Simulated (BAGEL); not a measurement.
# C4H5N ((Z)-2-Butenenitrile): levels of theory compared

Aim: a comparison of 3 runs (HF/STO-3G, HF/3-21G, HF/6-31G*) of C4H5N ((Z)-2-Butenenitrile). 

The calculation is run with BAGEL 1.2.2.

**1. Starting point**

The species is C4H5N (10 atoms), meant as a singlet with charge 0. SMILES: `C/C=C\C#N`. The C3–C4 distance was set to 2.133 Å, away from the relaxed value. At this shape a bond of the SMILES string is far longer than usual.

Bond lengths: C1–C2 1.482 Å, C2–C3 1.335 Å, C4–N5 1.153 Å, C1–H6 1.090 Å, C1–H7 1.094 Å, C1–H8 1.094 Å, C2–H9 1.087 Å, C3–H10 1.084 Å. Angles: C1–C2–C3 125.9°, C1–C2–H9 117.0°, C3–C2–H9 117.1°, C2–C1–H6 112.1°, C2–C1–H7 110.3°, C2–C1–H8 110.3°, C2–C3–H10 121.1°, H6–C1–H7 108.8°, H6–C1–H8 108.8°, H7–C1–H8 106.5°. A long bond or contact: C3–C4 2.133 Å.

**2. A single-point energy at HF/STO-3G (density fitting with cc-pvqz-jkfit) (run 1)**

job.json

```json
{ "bagel" : [

{
  "title" : "molecule",
  "basis" : "sto-3g",
  "df_basis" : "cc-pvqz-jkfit",
  "angstrom" : true,
  "geometry" : [
    { "atom" : "C", "xyz" : [      -0.497134,      -1.296251,       0.786307 ] },
    { "atom" : "C", "xyz" : [       0.876756,      -0.763621,       0.947637 ] },
    { "atom" : "C", "xyz" : [       1.377556,       0.310349,       0.332987 ] },
    { "atom" : "C", "xyz" : [       0.245920,       1.488860,      -1.037750 ] },
    { "atom" : "N", "xyz" : [      -0.355550,       2.133460,      -1.780250 ] },
    { "atom" : "H", "xyz" : [      -1.087684,      -0.702631,       0.088087 ] },
    { "atom" : "H", "xyz" : [      -0.463814,      -2.329981,       0.428597 ] },
    { "atom" : "H", "xyz" : [      -1.011494,      -1.318261,       1.752027 ] },
    { "atom" : "H", "xyz" : [       1.535566,      -1.296221,       1.628127 ] },
    { "atom" : "H", "xyz" : [       2.397616,       0.631549,       0.509567 ] }
  ]
},

{ "title" : "hf" },

{ "title" : "print", "file" : "orbitals.molden", "orbitals" : true }

]}
```

Run with:

```sh
$ BAGEL_NUM_THREADS=1 BAGEL job.json > job.out
```

What it wrote:

```text
* using 1 threads per process

  ===============================================================
  ===============================================================

  *** Geometry ***

  { "atom" : "C", "xyz" : [     -0.939447,     -2.449559,      1.485905 ] },
  { "atom" : "C", "xyz" : [      1.656829,     -1.443035,      1.790774 ] },
  { "atom" : "C", "xyz" : [      2.603204,      0.586475,      0.629254 ] },
  { "atom" : "C", "xyz" : [      0.464721,      2.813538,     -1.961063 ] },
  { "atom" : "N", "xyz" : [     -0.671892,      4.031655,     -3.364185 ] },
  { "atom" : "H", "xyz" : [     -2.055425,     -1.327780,      0.166460 ] },
  { "atom" : "H", "xyz" : [     -0.876481,     -4.403026,      0.809931 ] },
  { "atom" : "H", "xyz" : [     -1.911447,     -2.491152,      3.310851 ] },
  { "atom" : "H", "xyz" : [      2.901799,     -2.449503,      3.076714 ] },
  { "atom" : "H", "xyz" : [      4.530838,      1.193455,      0.962942 ] },

  Number of auxiliary basis functions:      785

  Since a DF basis is specified, we compute 2- and 3-index integrals:
    o Being stored without compression. Storage requirement is 0.006 GB

  Number of basis functions:       30
  Number of electrons      :       36

    * METHOD: MOLECULE                             0.58

  *** RHF ***

  === Nuclear Repulsion ===
   130.4962921678

      * DIIS with orbital gradients will be used.

  === RHF iteration (sto-3g) ===
      0       -205.94926323          0.02138837           0.04
      1       -205.98913816          0.02006801           0.04
      2       -206.05906639          0.00259299           0.04
      3       -206.06178695          0.00054539           0.04
      4       -206.06197116          0.00016288           0.04
      5       -206.06198852          0.00005059           0.04
      6       -206.06198924          0.00002259           0.04
      7       -206.06198941          0.00000401           0.04
      8       -206.06198942          0.00000170           0.04
      9       -206.06198942          0.00000106           0.04
     10       -206.06198942          0.00000034           0.04
     11       -206.06198942          0.00000012           0.04
     12       -206.06198942          0.00000006           0.04
     13       -206.06198942          0.00000002           0.04
     14       -206.06198942          0.00000001           0.04
    * SCF iteration converged.

    * Permanent dipole moment:
           (   -0.786421,     1.332796,    -1.345820) a.u.

    * METHOD: HF                                   0.71

    * METHOD: PRINT                                0.00

  ===============================================================
```

Wall time 1.4 s (1 thread of Arm Neoverse V2, shared host); peak memory 0.083 GiB.

**3. A single-point energy at HF/3-21G (density fitting with cc-pvqz-jkfit) (run 2)**

input.json

```json
{ "bagel": [

{
  "title": "molecule",
  "basis": "3-21g",
  "df_basis": "cc-pvqz-jkfit",
  "angstrom": "true",
  "geometry": [
    { "atom": "C", "xyz": [   -0.497134,   -1.296251,    0.786307 ] },
    { "atom": "C", "xyz": [    0.876756,   -0.763621,    0.947637 ] },
    { "atom": "C", "xyz": [    1.377556,    0.310349,    0.332987 ] },
    { "atom": "C", "xyz": [    0.245920,    1.488860,   -1.037750 ] },
    { "atom": "N", "xyz": [   -0.355550,    2.133460,   -1.780250 ] },
    { "atom": "H", "xyz": [   -1.087684,   -0.702631,    0.088087 ] },
    { "atom": "H", "xyz": [   -0.463814,   -2.329981,    0.428597 ] },
    { "atom": "H", "xyz": [   -1.011494,   -1.318261,    1.752027 ] },
    { "atom": "H", "xyz": [    1.535566,   -1.296221,    1.628127 ] },
    { "atom": "H", "xyz": [    2.397616,    0.631549,    0.509567 ] }
  ]
},
{
  "title": "hf"
},
{
  "title": "print",
  "file": "orbitals.molden",
  "orbitals": "true"
}

]}
```

Run with:

```sh
$ BAGEL_NUM_THREADS=1 BAGEL input.json > input.out
```

What it wrote:

```text
* using 1 threads per process

  ===============================================================
  ===============================================================

  *** Geometry ***

  { "atom" : "C", "xyz" : [     -0.939447,     -2.449559,      1.485905 ] },
  { "atom" : "C", "xyz" : [      1.656829,     -1.443035,      1.790774 ] },
  { "atom" : "C", "xyz" : [      2.603204,      0.586475,      0.629254 ] },
  { "atom" : "C", "xyz" : [      0.464721,      2.813538,     -1.961063 ] },
  { "atom" : "N", "xyz" : [     -0.671892,      4.031655,     -3.364185 ] },
  { "atom" : "H", "xyz" : [     -2.055425,     -1.327780,      0.166460 ] },
  { "atom" : "H", "xyz" : [     -0.876481,     -4.403026,      0.809931 ] },
  { "atom" : "H", "xyz" : [     -1.911447,     -2.491152,      3.310851 ] },
  { "atom" : "H", "xyz" : [      2.901799,     -2.449503,      3.076714 ] },
  { "atom" : "H", "xyz" : [      4.530838,      1.193455,      0.962942 ] },

  Number of auxiliary basis functions:      785

  Since a DF basis is specified, we compute 2- and 3-index integrals:
    o Being stored without compression. Storage requirement is 0.019 GB

  Number of basis functions:       55
  Number of electrons      :       36

    * METHOD: MOLECULE                             0.60

  *** RHF ***

  === Nuclear Repulsion ===
   130.4962921678

      * DIIS with orbital gradients will be used.

  === RHF iteration (3-21g) ===
      0       -207.35249500          0.02531846           0.08
      1       -207.41712149          0.02242048           0.08
      2       -207.51627070          0.00345882           0.08
      3       -207.52110093          0.00092323           0.08
      4       -207.52153946          0.00028780           0.08
      5       -207.52159027          0.00009656           0.08
      6       -207.52159446          0.00004775           0.08
      7       -207.52159542          0.00001493           0.08
      8       -207.52159556          0.00000919           0.08
      9       -207.52159558          0.00000470           0.08
     10       -207.52159559          0.00000164           0.08
     11       -207.52159559          0.00000077           0.08
     12       -207.52159559          0.00000046           0.08
     13       -207.52159559          0.00000025           0.08
     14       -207.52159559          0.00000011           0.07
     15       -207.52159559          0.00000008           0.08
     16       -207.52159559          0.00000003           0.08
     17       -207.52159559          0.00000001           0.08
    * SCF iteration converged.

    * Permanent dipole moment:
           (   -0.912572,     1.647731,    -1.639098) a.u.

    * METHOD: HF                                   1.54

    * METHOD: PRINT                                0.01

  ===============================================================
```

Run time: 2.3 s. Hardware: 1 thread of Arm Neoverse V2, shared host; peak memory 0.11 GiB.

**4. The energy at HF/6-31G(d) (density fitting with cc-pvqz-jkfit, spherical functions) (run 3)**

input.json: that of step 3 with these lines changed.

```diff
@@ -4,5 +4,5 @@
   "title": "molecule",
-  "basis": "3-21g",
+  "basis": "6-31gs.json",
   "df_basis": "cc-pvqz-jkfit",
-  "angstrom": "true",
+  "angstrom": true,
   "geometry": [
@@ -26,3 +26,3 @@
   "file": "orbitals.molden",
-  "orbitals": "true"
+  "orbitals": true
 }
```

The basis set 6-31G* is read from a file made from the Basis Set Exchange's data (not shown).

Run with:

```sh
$ BAGEL_NUM_THREADS=1 BAGEL input.json > input.out
```

What it wrote:

```text
* using 1 threads per process

  ===============================================================
  ===============================================================

  *** Geometry ***

  { "atom" : "C", "xyz" : [     -0.939447,     -2.449559,      1.485905 ] },
  { "atom" : "C", "xyz" : [      1.656829,     -1.443035,      1.790774 ] },
  { "atom" : "C", "xyz" : [      2.603204,      0.586475,      0.629254 ] },
  { "atom" : "C", "xyz" : [      0.464721,      2.813538,     -1.961063 ] },
  { "atom" : "N", "xyz" : [     -0.671892,      4.031655,     -3.364185 ] },
  { "atom" : "H", "xyz" : [     -2.055425,     -1.327780,      0.166460 ] },
  { "atom" : "H", "xyz" : [     -0.876481,     -4.403026,      0.809931 ] },
  { "atom" : "H", "xyz" : [     -1.911447,     -2.491152,      3.310851 ] },
  { "atom" : "H", "xyz" : [      2.901799,     -2.449503,      3.076714 ] },
  { "atom" : "H", "xyz" : [      4.530838,      1.193455,      0.962942 ] },

  Number of auxiliary basis functions:      785

  Since a DF basis is specified, we compute 2- and 3-index integrals:
    o Being stored without compression. Storage requirement is 0.040 GB

  Number of basis functions:       80
  Number of electrons      :       36

    * METHOD: MOLECULE                             0.66

  *** RHF ***

  === Nuclear Repulsion ===
   130.4962921678

      * DIIS with orbital gradients will be used.

  === RHF iteration (6-31gs.json) ===
      0       -208.45064391          0.02138991           0.12
      1       -208.54738623          0.01820783           0.12
      2       -208.67814991          0.00309855           0.12
      3       -208.68441355          0.00085298           0.12
      4       -208.68502965          0.00023749           0.11
      5       -208.68509937          0.00009593           0.12
      6       -208.68510599          0.00004560           0.12
      7       -208.68510763          0.00001087           0.12
      8       -208.68510778          0.00000529           0.12
      9       -208.68510781          0.00000249           0.12
     10       -208.68510782          0.00000134           0.12
     11       -208.68510782          0.00000049           0.12
     12       -208.68510782          0.00000025           0.12
     13       -208.68510782          0.00000015           0.12
     14       -208.68510782          0.00000006           0.12
     15       -208.68510782          0.00000003           0.12
     16       -208.68510782          0.00000002           0.12
     17       -208.68510782          0.00000001           0.12
    * SCF iteration converged.

    * Permanent dipole moment:
           (   -0.956093,     1.702054,    -1.698718) a.u.

    * METHOD: HF                                   2.38

    * METHOD: PRINT                                0.01

  ===============================================================
```

Wall time 3.3 s (1 thread of Arm Neoverse V2, shared host); peak memory 0.15 GiB.

**5. The series**

```
run                                                                level  energy (Eh)  dipole moment (D)  HOMO energy (eV)  LUMO energy (eV)  wall time
  1                       HF/STO-3G (density fitting with cc-pvqz-jkfit)  -206.061989               5.21             -9.75              4.98      1.4 s
  2                        HF/3-21G (density fitting with cc-pvqz-jkfit)  -207.521596               6.35            -11.31              2.32      2.3 s
  3  HF/6-31G* (density fitting with cc-pvqz-jkfit, spherical functions)  -208.685108               6.58            -11.31              2.23      3.3 s
```

**6. Results**

| quantity | value |
| --- | --- |
| run 3: total energy | -208.68511 Eh |
| run 3: dipole moment | 6.58 D |
| run 3: HOMO energy | -11.31 eV |
| run 3: LUMO energy | 2.23 eV |
| run 3: HOMO–LUMO gap | 13.54 eV |

**Reading.** The dipole moment (its size) runs from 5.21 D (HF/STO-3G) to 6.58 D (HF/6-31G*). The HOMO–LUMO gap runs from 13.54 eV (HF/6-31G*) to 14.73 eV (HF/STO-3G). In run 1 the basis is minimal, so the values are rough. In all runs a closed-shell determinant meets a far-stretched bond; if it breaks into open shells, such a determinant describes it badly, and no broken-symmetry solution was shown. All runs together took 7.1 s, the longest 3.3 s.
